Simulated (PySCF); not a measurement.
Predicted microwave data (PBE0/def2-SVPD in PySCF (dipole) on a GFN2-xTB geometry, gas phase) for one isomer of C5H7N:

```
Rotational constants : A = 7316, B = 2945, C = 2376 MHz
Dipole components    : |μa| = 0.05 D, |μb| = 0.10 D, |μc| = 2.09 D
Inertial defect      : -27.93 u·Å²
κ                    : -0.77
```

**Question.** Which structure is it? (One computed conformer of each.)
A. `[CH2:1]=[C:2]1[CH:3]=[C:4]1[CH2:5][NH2:6]` with C3–C4–C5–N6 0°, C4–C5–N6–H -59° and 59°
B. `[CH2:1]=[C:2]([CH3:3])[C@H:4]1[CH:5]=[N:6]1` with C1–C2–C4–C5 153°
C. `[CH:1]#[C:2]/[CH:3]=[N:4]\[CH2:5][CH3:6]` with C3–N4–C5–C6 123°
D. `[CH2:1]=[CH:2][C@@H:3]([CH3:4])[C:5]#[N:6]` with C1–C2–C3–C4 118°
E. `[CH2:1]=[CH:2][CH2:3][C@@H:4]1[CH:5]=[N:6]1` with C1–C2–C3–C4 118°, C2–C3–C4–C5 -93°

**Answer.** B. It is C=C(C)[C@H]1C=N1, an asymmetric top, point group C1. The candidates at the same level (rigid rotor, commonest isotopes):

```tsv
SMILES	A (MHz)	B (MHz)	C (MHz)	μa (D)	μb (D)	μc (D)	Δ (u·Å²)	point group	rotor
C=C1C=C1CN	11565	1980	1724	1.34	1.36	0.00	-5.84	Cs	near-prolate asymmetric top
C=CC[C@@H]1C=N1	10624	2044	1899	1.27	1.21	0.93	-28.69	C1	near-prolate asymmetric top
C=C(C)[C@H]1C=N1	7316	2945	2376	0.05	0.10	2.09	-27.93	C1	asymmetric top
C=C[C@@H](C)C#N	5463	2691	1967	3.35	2.20	0.56	-23.37	C1	asymmetric top
C#C/C=N\CC	8044	2098	1798	0.91	1.40	0.15	-22.72	C1	near-prolate asymmetric top
```

`C=C[C@@H](C)C#N` has A 25 % too low; `C#C/C=N\CC` has B 29 % too low; `C=C1C=C1CN` has A 58 % too high; `C=CC[C@@H]1C=N1` has A 45 % too high. No structure here is proved a minimum.

Timing: 5 timed runs behind this (TDDFT PBE0/def2-SVPD; inputs of 13 atoms) took 19 to 28 s of wall time each (median 22 s), on one thread of Arm Neoverse V1 or Intel Xeon Platinum 8259CL (where recorded). Some hosts were shared with other jobs, which can slow a run.
